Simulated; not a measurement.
Input file:

```yaml
crystal:
  periodic: [false, false, false]
  atoms:
    - {symbol: As, position_ang: [0.000000, 0.000000, 0.000000]}
    - {symbol: H, position_ang: [0.000000, 0.000000, 4.413000]}
basis:
  gaussian: {orbitals: pcseg-2, point_charges: [{charge: -0.50, position_ang: [2.864, 0.924, -0.745]}]}
total_charge: 1
correlation: {method: sc_nevpt2, electrons: outside_noble_gas, active_space: {window: {electrons: 5, orbitals: 5}}}
accuracy: high
scf: {omitted_lower_state_checks: [cluster_reference]}
magnetization: {spin_polarized: true, initial_magnetization: 3}
```

```sh
$ dft run in.yaml --threads 1 --pin off --events-out ev --progress --plain --max-ram 2393MiB
```

(1) How does this run end?

## Answers

(1) Refused. The input was made wrong on purpose (active space on unrestricted orbitals), so the run isn't a sound calculation of what was asked.
```
Error: invalid value for `correlation.active_space`: it starts from restricted Hartree–Fock orbitals; set hamiltonian.xc: hf without magnetization.spin_polarized
```

Run time: the calculation behind this (2 atoms in its input) lasted 0.03 s of wall time on one thread of Intel Xeon 6975P-C. The host was shared with other jobs. The program was a development build.
